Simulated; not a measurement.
# What a trial cell of SnRu relaxes into

Computed with DFT PBE, scalar-relativistic, plane waves, PAW. Cutoff 420 eV, Γ-centred k mesh, Gaussian smearing, no spin polarisation in the final step.

The start puts SnRu on the NaTl (B32) structure type (Fd-3m, No. 227), with Sn in place of Na, Ru in place of Tl, at a guessed volume.

```yaml
crystal:
  lattice:
    - [0.00000, 3.46460, 3.46460]
    - [3.46460, 0.00000, 3.46460]
    - [3.46460, 3.46460, 0.00000]
  atoms:
    - { symbol: Sn, position: [0.50000, 0.50000, 0.50000] }
    - { symbol: Sn, position: [0.75000, 0.75000, 0.75000] }
    - { symbol: Ru, position: [0.00000, 0.00000, 0.00000] }
    - { symbol: Ru, position: [0.25000, 0.25000, 0.25000] }
```

Steps on the 4×4×4 mesh (4 atoms). 4 of 5 steps are shown, and the free energy counts from the last. Trial steps that were taken back and renewals of the plane-wave basis can be among the rows.

| step | ΔF (meV/atom) | V (Å³/atom) | P (GPa) |
| --- | --- | --- | --- |
| 1 | 131.8 | 20.79 | -13.60 |
| 2 | 0.3 | 17.85 | 1.96 |
| 3 | -0.9 | 18.17 | -0.60 |
| 5 | 0.0 | 18.09 | 0.01 |

A final relaxation ran on a 12×12×12 mesh. The relaxed crystal, Fd-3m (No. 227):

Space group Fd-3m:1 (No. 227). a = 6.622 Å, b = 6.622 Å, c = 6.622 Å, α = 90.00°, β = 90.00°, γ = 90.00°
```json
{"atom": "Sn", "site": "8a", "symmetry": "-43m", "x": "0.5000", "y": "0.0000", "z": "0.5000"}
{"atom": "Ru", "site": "8b", "symmetry": "-43m", "x": "0.0000", "y": "0.0000", "z": "0.5000"}
```

For SnRu, the volume per atom is 18.15 Å³. The density is 10.06 g/cm³ and the energy over the elements is 0.51 eV/atom. The gap on the 12×12×12 mesh is 0 eV (a metal).

The zero of energy is the elements' standard structures at the same level; no fitted shifts are applied.

The final run used a 12×12×12 mesh on its 4-atom cell and 0.10 eV smearing. For metals, differences of a few meV/atom aren't resolved.

A structure relaxed within its symmetry needn't be a true minimum.

Run times: 5 timed runs behind this (inputs of 2 to 4 atoms) needed 4.2 to 94 s of wall time each (median 6.6 s), on 1 to 4 threads (processor not recorded). For example: PBE single point, 4.2 s on one thread; PBE cell relaxation (2 runs), 21 to 94 s each on one thread. Launch command of the longest: `dft run input.yaml --threads 1 --pin off --max-ram 2560MiB --backend cpu --events-out ev --progress --plain --runs-dir out`. This isn't a like-for-like benchmark. The program was a development build.
